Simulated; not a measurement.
Abstraction of H: BH(CH3)(OH) + C2H3F2 → BH(CH3)O + C2H4F2

Species: BH(CH3)(OH), singlet; C2H3F2 `[CH2]C(F)F`, doublet; BH(CH3)O, doublet; C2H4F2 (1,1-difluoroethane) `CC(F)F`, singlet. A radical takes H: the energy is the difference in strength between the O–H bond broken and the C–H bond made.

Shapes, held fixed at every level: PBE0-D4/def2-TZVP. Flexible molecules stand in one conformer, not always the lowest. Programs: an electronic-structure code. The zero-point and thermal change to 298 K, harmonic and unscaled (PBE0-D4/def2-TZVP), is +1.1 kJ/mol.

```
               level                    kind  ΔH(298 K) (kJ/mol)  less CCSD(T)/CBS estimate core time (sum over the molecules)
      MP2/def2-TZVPP     perturbation theory               +27.5                      +30.2                                  –
r2SCAN-D4/def2-TZVPP                meta-GGA               -19.2                      -16.5                               31 s
 B3LYP-D4/def2-TZVPP           global hybrid               -22.2                      -19.5                               22 s
  wB97M-V/def2-TZVPP  range-separated hybrid               -13.3                      -10.6                               66 s
  wB97X-V/def2-TZVPP  range-separated hybrid               -16.9                      -14.2                               51 s
   B2PLYP/def2-TZVPP           double hybrid                -8.8                       -6.1                               29 s
  CCSD(T)/def2-TZVPP   coupled cluster or CI                -7.0                       -4.3                            9.1 min
CCSD(T)/CBS estimate   coupled cluster or CI                -2.7                        0.0                             11 min
```

The highest level, CCSD(T)/CBS estimate, gives ΔH(298 K) = -2.7 kJ/mol; the levels span -22.2 to +27.5. That is about zero within the method's error. They disagree on the sign: 1 of 8 are positive. The column of differences is taken from that level and isn't an error. No measured value is set beside it here. Open shells run unrestricted. The CBS estimate extrapolates MP2 from def2-TZVPP and def2-QZVPP and adds CCSD(T) − MP2 in the triple-zeta set, cores frozen. Core time is wall time times threads, on shared x86 and Arm servers, and rough.

Timing: 28 of the runs behind this (inputs of 7 to 8 atoms) took 1.6 to 87 s of wall time each (median 5.5 s), on 2 threads of AMD EPYC 7R13 (where recorded), plus one NVIDIA H100 GPU for one of the runs. For example: B3LYP-D4/def2-TZVPP single point (4 runs), 1.6 to 3.2 s each on 2 threads; wB97X-V/def2-TZVPP single point (4 runs), 3.2 to 8.1 s each on 2 threads; wB97M-V/def2-TZVPP single point (4 runs), 4.3 to 11 s each on 2 threads; PBE0-D4/def2-TZVP vibrational analysis (4 runs), 39 to 87 s each on 2 threads. Each time covers all that its run computed. Some hosts and some GPUs were shared with other jobs. The program was a development build.
